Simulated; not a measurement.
The input, for the program:

```yaml
crystal:
  periodic: [false, false, false]
  atoms:
    - {symbol: P, position_ang: [0.000000, 0.000000, 0.000000]}
    - {symbol: H, position_ang: [0.000000, 0.000000, 1.779000]}
basis:
  gaussian: {orbitals: cc-pVTZ}
total_charge: 1
magnetization: {spin_polarized: true, initial_magnetization: 1}
correlation: {method: bccd_t, electrons: outside_noble_gas}
accuracy: high
```

```sh
$ dft run in.yaml --threads 1 --pin off --events-out ev --progress --plain --max-ram 2393MiB
```

Log:

```
607 factors; integrals over basis functions are off by at most 3.8e-9 eV
mean field evaluation 1: about -9276.2938 eV, gradient 5.5e0 eV
mean field evaluation 2: about -9276.2935 eV, gradient 5.5e0 eV
mean field evaluation 4: about -9276.6115 eV, gradient 5.0e-1 eV
mean field evaluation 8: about -9276.6171 eV, gradient 1.2e-2 eV
mean field evaluation 16: about -9276.6148 eV, gradient 4.1e-1 eV
mean field evaluation 32: about -9276.6206 eV, gradient 7.2e-8 eV
mean field evaluation 64: about -9276.6171 eV, gradient 1.6e-8 eV
mean field evaluation 96: about -9276.6171 eV, gradient 2.2e-5 eV
mean field evaluation 128: about -9275.6385 eV, gradient 4.1e-1 eV
mean field evaluation 160: about -9275.3564 eV, gradient 8.2e-1 eV
...
cycle  22  -3.28777862 eV  change   -2.0e-7 eV  update   1.1e-7
cycle  23  -3.28777861 eV  change    1.5e-8 eV  update   6.4e-8
cycle  24  -3.28777862 eV  change   -1.1e-8 eV  update   3.2e-8
cycle  25  -3.28777862 eV  change   -5.4e-9 eV  update   2.0e-8
cycle  26  -3.28777862 eV  change    5.1e-9 eV  update   1.0e-8
cycle  27  -3.28777862 eV  change    3.6e-9 eV  update   4.1e-9
cycle  28  -3.28777862 eV  change  -1.7e-10 eV  update   1.8e-9
cycle  29  -3.28777862 eV  change  -1.3e-10 eV  update   1.0e-9
cycle  30  -3.28777862 eV  change  -1.5e-10 eV  update  6.3e-10
cycle  31  -3.28777862 eV  change   1.0e-10 eV  update  3.3e-10
perturbative correction -0.10886799 eV, -0.0040008247 hartree
Total energy: -9280.01727177 eV, -341.0343445159 hartree
```

Ran on 1 thread of Arm Neoverse V1, shared host: 3.3 s wall, 0.17 GiB peak host memory.
